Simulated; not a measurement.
Born–Oppenheimer molecular dynamics of CH6AlN (9 atoms, charge 0, multiplicity 1). It starts from a relaxed structure.

Computed with RKS PBE0-D4/def2-SVP.

```json
{"ensemble": "NVT, Langevin thermostat", "time step": "0.5 fs", "steps asked": "150", "set temperature": "300 K", "friction": "0.005 /fs", "seed": "503525"}
```

First frame:

```xyz
9
Properties=species:S:1:pos:R:3
C -0.776 0.894 -0.892
Al 0.575 -0.366 -0.253
N 0.574 -0.903 1.439
H -1.395 0.438 -1.684
H -0.306 1.785 -1.341
H -1.455 1.238 -0.096
H 1.718 -0.969 -1.181
H 1.240 -1.555 1.839
H -0.086 -0.610 2.152
```

(1) What does the run give?

(2) What happens to the structure?

(3) How do temperature and energy run in time?

## Answers

(1) All steps were run.

* steps done: 150
* time covered: 75 fs
* mean temperature over the second half: 192 K
* spread of the potential energy over the second half: 3.6 meV per atom
* mean potential energy of the second half above the start: 21.7 meV per atom

The mean temperature of the second half is 36 % below the set value. A run of 0.075 ps of so small a system gives no equilibrium averages.

(2) The same pairs are bonded in the first frame and the last. Pairs count as bonded within 1.25 times the sum of covalent radii (0.12 Å more for H–H). This is one draw of velocities; another would differ in detail.

(3) 
| time (fs) | T (K) | potential energy less start (eV) |
| --- | --- | --- |
| 0 | 267 | 0.000 |
| 6 | 164 | 0.146 |
| 12 | 137 | 0.202 |
| 18 | 196 | 0.142 |
| 24 | 197 | 0.169 |
| 30 | 131 | 0.261 |
| 36 | 162 | 0.207 |
| 42 | 201 | 0.188 |
| 48 | 208 | 0.206 |
| 54 | 215 | 0.186 |
| 60 | 192 | 0.178 |
| 66 | 191 | 0.185 |
| 72 | 183 | 0.204 |

Run time: 5.5 min on 1 thread of Arm Neoverse V1, on a shared host, peak memory 0.13 GiB.
